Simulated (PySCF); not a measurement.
**r2SCAN/cc-pVDZ run of C4H6O2 (gamma-butyrolactone)**

What is the energy change on altering one bond length of C4H6O2 (gamma-butyrolactone) at r2SCAN/cc-pVDZ? Input form: a Python script.

The calculation is run with PySCF 2.14.0.

1 further run of the same task is left out (set aside as unsound or not needed).

### 1 The molecule

C4H6O2 has 12 atoms, charge 0, and is taken as a singlet. As SMILES, `O=C1CCCO1`. The coordinates come from a GFN2-xTB relaxation. This is one conformer, not always the lowest.

Bond lengths: O1–C2 1.195 Å, C2–C3 1.524 Å, C3–C4 1.524 Å, C4–C5 1.534 Å, C2–O6 1.341 Å, C5–O6 1.420 Å, C3–H7 1.092 Å, C3–H8 1.087 Å, C4–H9 1.091 Å, C4–H10 1.087 Å, C5–H11 1.096 Å, C5–H12 1.091 Å. Some angles: O1–C2–C3 127.2°, O1–C2–O6 123.1°, C3–C2–O6 109.7°, C2–C3–C4 103.2°, C3–C4–C5 102.1°, C4–C5–O6 106.2°, C2–O6–C5 111.5°, C2–C3–H7 107.8°, C2–C3–H8 110.7°, C4–C3–H7 112.2°.

### 2 A single-point energy at r2SCAN/cc-pVDZ

The input, mol.xyz:

```xyz
12
C4H6O2
O     -1.446290    -0.736640     2.056740
C     -0.878620    -0.402710     1.059760
C      0.618370    -0.473020     0.783660
C      0.788610     0.421290    -0.438540
C     -0.607950     0.372160    -1.070930
O     -1.512300     0.097150    -0.011260
H      0.869520    -1.514070     0.570430
H      1.185080    -0.155960     1.655660
H      1.028540     1.440540    -0.133680
H      1.554630     0.071950    -1.126540
H     -0.689190    -0.432900    -1.810800
H     -0.910400     1.312220    -1.534510
```

The input, calc.py:

```python
from pyscf import gto, dft

molecule = gto.M(
    atom='mol.xyz',
    basis='cc-pvdz',
    charge=0,
    max_memory=1860,
    verbose=3,
)

mf = dft.RKS(molecule, xc='r2scan')
mf.grids.level = 5
mf.conv_tol = 1e-10
mf.kernel()
if not mf.converged:
    mf = mf.newton().run(mf.mo_coeff, mf.mo_occ)

etot = mf.e_tot
print('Final energy', etot)
```

The run is started by

```sh
$ OMP_NUM_THREADS=1 python calc.py
```

Output:

```text
converged SCF energy = -306.349322078058
Final energy -306.3493220780582
```

Run time: 95 s. Hardware: 1 thread of Intel Xeon at 2.70GHz, shared host; peak memory 0.68 GiB.

### 3 The distorted shape at the same level

The input, calc.py:

```python
from pyscf import gto, dft

molecule = gto.M(
    atom='''
O     -1.531288    -0.784194     1.925953
C     -0.963618    -0.450264     0.928973
C      0.533372    -0.520574     0.652873
C      0.703612     0.373736    -0.569327
C     -0.692948     0.324606    -1.201717
O     -1.597298     0.049596    -0.142047
H      0.784522    -1.561624     0.439643
H      1.185080    -0.155960     1.655660
H      0.943542     1.392986    -0.264467
H      1.469632     0.024396    -1.257327
H     -0.774188    -0.480454    -1.941587
H     -0.995398     1.264666    -1.665297
''',
    verbose=3,
    max_memory=1860,
    spin=0,
    basis='cc-pvdz',
)

myscf = dft.RKS(molecule)
myscf.xc = 'r2scan'
myscf.grids.level = 5
myscf.conv_tol = 1e-10
myscf.kernel()
if not myscf.converged:
    myscf = myscf.newton().run(myscf.mo_coeff, myscf.mo_occ)

e_tot = myscf.e_tot
print('E = %.10f Eh' % e_tot)
```

The run is started by

```sh
$ OMP_NUM_THREADS=1 python calc.py
```

Output:

```text
converged SCF energy = -306.338487773001
E = -306.3384877730 Eh
```

It took 1.7 min on 1 thread of Intel Xeon at 2.70GHz, shared host; peak memory 0.68 GiB.

### 4 Results

Level: r2SCAN/cc-pVDZ.

| quantity | value |
| --- | --- |
| first shape: total energy | -306.34932 Eh |
| first shape: dipole moment | 4.28 D |
| first shape: HOMO energy | -6.20 eV |
| first shape: LUMO energy | -0.24 eV |
| first shape: HOMO–LUMO gap | 5.95 eV |
| distorted shape: total energy | -306.33849 Eh |
| distorted shape: dipole moment | 4.30 D |
| distorted shape: HOMO energy | -6.20 eV |
| distorted shape: LUMO energy | -0.36 eV |
| distorted shape: HOMO–LUMO gap | 5.83 eV |
| energy change with the C3–H8 bond stretched from 1.087 to 1.250 Å | 0.295 eV |

**Reading.** With the C3–H8 bond stretched from 1.087 to 1.250 Å the energy rises by 0.29 eV (6.8 kcal/mol). The first shape isn't relaxed at this level, so the change isn't measured from a minimum. Mulliken charges (first shape) run from -0.24 on O6 to +0.19 on C2; they depend strongly on the basis. Mulliken charges (distorted shape) run from -0.24 on O6 to +0.21 on C2; they depend strongly on the basis.
